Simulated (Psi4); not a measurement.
**C2H4S (thiirane) at M06-2X/cc-pVQZ (density fitting, sweep point 6)**

What is the vertical ionisation energy of C2H4S (thiirane) at M06-2X/cc-pVQZ (density fitting, sweep point 6)? 

The results are computed with Psi4 1.11.

## 1. The system as given

C2H4S has 7 atoms, charge 0, and is taken as a singlet. As SMILES, `C1CS1`. The coordinates come from a PBE0-D4/def2-TZVP relaxation.

Bond lengths: C1–C2 1.478 Å, C1–S3 1.802 Å, C2–S3 1.802 Å, C1–H4 1.084 Å, C1–H5 1.084 Å, C2–H6 1.084 Å, C2–H7 1.084 Å. Some angles: C1–C2–S3 65.8°, C2–C1–S3 65.8°, C1–S3–C2 48.4°, C1–C2–H6 118.1°, C1–C2–H7 118.1°, S3–C2–H6 115.4°, S3–C2–H7 115.4°, C2–C1–H4 118.1°, C2–C1–H5 118.1°, S3–C1–H4 115.4°.

## 2. The energy at M06-2X/cc-pVQZ (density fitting, sweep point 6)

File calc.py:

```python
import psi4

psi4.set_memory('1600 MB')
psi4.set_num_threads(1)
psi4.core.set_output_file('run.log', False)

molecule = psi4.geometry("""
C     -0.515770     0.123480    -0.520180
C      0.600760    -0.036080     0.435470
S     -0.898110    -0.923600     0.895080
H     -0.448740    -0.388430    -1.473330
H     -1.032050     1.076250    -0.547280
H      0.855300     0.806520     1.068140
H      1.438610    -0.658150     0.142080
units angstrom
symmetry c1
""")

psi4.set_options({
    'reference': 'rks',
    'puream': True,
    'scf_type': 'df',
    'dft_radial_points': 99,
    'dft_spherical_points': 590,
})

energy_value, wavefunction = psi4.energy("m06-2x/cc-pVQZ", molecule=molecule, return_wfn=True)
print(f'total energy {energy_value:.8f} hartree = {energy_value * 27.211386:.5f} eV')
```

The run is started by

```sh
python calc.py
```

run.log:

```text
[...]
  Running in c1 symmetry.
[...]
  Nuclear repulsion =  101.815066985219474
[...]
  Multiplicity = 1
[...]
  Nalpha       = 16
  Nbeta        = 16
[...]
    Number of basis functions: 289
[...]
   @DF-RKS iter   1:  -476.58895886661361   -2.23655e-02   2.25012e-03 ADIIS/DIIS
[...]
   @DF-RKS iter   7:  -476.78562820038275   -5.22895e-07   5.30972e-07 DIIS
[...]
    Orbital Energies [Eh]
    ---------------------
    Doubly Occupied:
       1A    -89.929514     2A    -10.579180     3A    -10.578695
       4A     -8.260623     5A     -6.180932     6A     -6.179348
       7A     -6.174854     8A     -0.965771     9A     -0.707337
      10A     -0.699993    11A     -0.570477    12A     -0.518815
      13A     -0.451318    14A     -0.381230    15A     -0.372808
      16A     -0.286489
[...]
  @DF-RKS Final Energy:  -476.78562820038275
   => Energetics <=
    Nuclear Repulsion Energy =            101.8150669852194738
    One-Electron Energy =                -856.7947221628730858
    Two-Electron Energy =                 296.3041191569332682
    DFT Exchange-Correlation Energy =     -18.1100921796623666
    Empirical Dispersion Energy =           0.0000000000000000
    VV10 Nonlocal Energy =                  0.0000000000000000
    Total Energy =                       -476.7856282003827459
[...]
 Multipole Moments:
 ------------------------------------------------------------------------------------
     Multipole            Electronic (a.u.)      Nuclear  (a.u.)        Total (a.u.)
 ------------------------------------------------------------------------------------
 L = 1.  Multiply by 2.5417464519 to convert [e a0] to [Debye]
 Dipole X            :         -2.0157161            2.4299375            0.4142214
 Dipole Y            :         -2.0729227            2.4988984            0.4259757
 Dipole Z            :          2.0089226           -2.4217460           -0.4128234
 Magnitude           :                                                    0.7235039
[...]
```

Standard output:

```text
total energy -476.78562820 hartree = -12973.99777 eV
```

It took 3.2 min on 1 thread of Intel Xeon at 2.70GHz, shared host; peak memory 1.4 GiB.

## 3. The doublet cation at the same level

File job.py:

```python
import psi4

psi4.set_memory('1600 MB')
psi4.set_num_threads(1)
psi4.set_output_file('c2h4s.out', False)

geom = psi4.geometry("""
1 2
C     -0.515770     0.123480    -0.520180
C      0.600760    -0.036080     0.435470
S     -0.898110    -0.923600     0.895080
H     -0.448740    -0.388430    -1.473330
H     -1.032050     1.076250    -0.547280
H      0.855300     0.806520     1.068140
H      1.438610    -0.658150     0.142080
units angstrom
symmetry c1
""")

psi4.set_options({
    'reference': 'uks',
    'puream': True,
    'scf_type': 'df',
    'dft_radial_points': 99,
    'dft_spherical_points': 590,
    'maxiter': 100,
})

e_tot = psi4.energy('m06-2x/cc-pVQZ')
print('E =', round(e_tot, 9))
for k, v in sorted(psi4.core.scalar_variables().items()):
    print(f'{k:45s} {v:18.10f}')
```

The run is started by

```sh
python job.py
```

c2h4s.out:

```text
[...]
  Running in c1 symmetry.
[...]
  Nuclear repulsion =  101.815066985219474
[...]
  Multiplicity = 2
[...]
  Nalpha       = 16
  Nbeta        = 15
[...]
    Number of basis functions: 289
[...]
   @DF-UKS iter   1:  -476.24840608888542    3.18187e-01   2.21885e-03 ADIIS/DIIS
[...]
   @DF-UKS iter   8:  -476.45094494168194   -2.42747e-07   3.51347e-07 DIIS
[...]
   @S^2 Observed:                7.545060336E-01
[...]
    Orbital Energies [Eh]
    ---------------------
    Alpha Occupied:
       1A    -90.282555     2A    -10.825199     3A    -10.824702
       4A     -8.605795     5A     -6.535147     6A     -6.523067
       7A     -6.521285     8A     -1.248508     9A     -0.989668
      10A     -0.950067    11A     -0.822348    12A     -0.778867
      13A     -0.687652    14A     -0.657365    15A     -0.644791
      16A     -0.617917
    Alpha Virtual:
      17A     -0.209277    18A     -0.166435    19A     -0.122438
      20A     -0.106303    21A     -0.092284    22A     -0.036602
      23A     -0.024465    24A     -0.009407    25A     -0.003508
[...]
  @DF-UKS Final Energy:  -476.45094494168194
   => Energetics <=
    Nuclear Repulsion Energy =            101.8150669852194738
    One-Electron Energy =                -847.6670676590144922
    Two-Electron Energy =                 287.3476652517629759
    DFT Exchange-Correlation Energy =     -17.9466095196498649
    Empirical Dispersion Energy =           0.0000000000000000
    VV10 Nonlocal Energy =                  0.0000000000000000
    Total Energy =                       -476.4509449416819393
[...]
 Multipole Moments:
 ------------------------------------------------------------------------------------
     Multipole            Electronic (a.u.)      Nuclear  (a.u.)        Total (a.u.)
 ------------------------------------------------------------------------------------
 L = 1.  Multiply by 2.5417464519 to convert [e a0] to [Debye]
 Dipole X            :         -2.1491750            2.4299375            0.2807625
 Dipole Y            :         -2.2101678            2.4988984            0.2887306
 Dipole Z            :          2.1419301           -2.4217460           -0.2798159
 Magnitude           :                                                    0.4903976
[...]
```

The script printed:

```text
E = -476.450944942
CURRENT ENERGY                                   -476.4509449417
CURRENT REFERENCE ENERGY                         -476.4509449417
DD SOLVATION ENERGY                                 0.0000000000
DFT FUNCTIONAL TOTAL ENERGY                      -476.4509449417
DFT TOTAL ENERGY                                 -476.4509449417
DFT VV10 ENERGY                                     0.0000000000
DFT XC ENERGY                                     -17.9466095196
GRID ELECTRONS ALPHA                               16.0000001129
GRID ELECTRONS BETA                                15.0000001542
GRID ELECTRONS TOTAL                               31.0000002671
NUCLEAR REPULSION ENERGY                          101.8150669852
ONE-ELECTRON ENERGY                              -847.6670676590
PCM POLARIZATION ENERGY                             0.0000000000
PE ENERGY                                           0.0000000000
SCF ITERATION ENERGY                             -476.4509449417
SCF ITERATIONS                                      8.0000000000
SCF TOTAL ENERGY                                 -476.4509449417
TWO-ELECTRON ENERGY                               287.3476652518
XC GRID RADIAL POINTS                              99.0000000000
XC GRID SPHERICAL POINTS                          590.0000000000
XC GRID TOTAL POINTS                           387380.0000000000
```

It took 5.2 min on 1 thread of Intel Xeon at 2.70GHz, shared host; peak memory 1.4 GiB.

## 4. What came out

At M06-2X/cc-pVQZ (density fitting, sweep point 6):

| quantity | value |
| --- | --- |
| singlet C2H4S: total energy | -476.78563 Eh |
| singlet C2H4S: dipole moment | 1.84 D |
| singlet C2H4S: HOMO energy | -7.80 eV |
| singlet C2H4S: LUMO energy | 1.04 eV |
| singlet C2H4S: HOMO–LUMO gap | 8.83 eV |
| doublet cation: total energy | -476.45094 Eh |
| doublet cation: HOMO energy (highest over α and β) | -16.81 eV |
| doublet cation: LUMO energy (lowest over α and β) | -10.26 eV |
| doublet cation: ⟨S²⟩ | 0.755 |
| vertical ionisation energy (to the doublet cation) | 9.107 eV |

The vertical ionisation energy comes to 9.11 eV (210 kcal/mol). The negative HOMO energy of the first species, 7.80 eV, lies 1.31 eV below that difference.
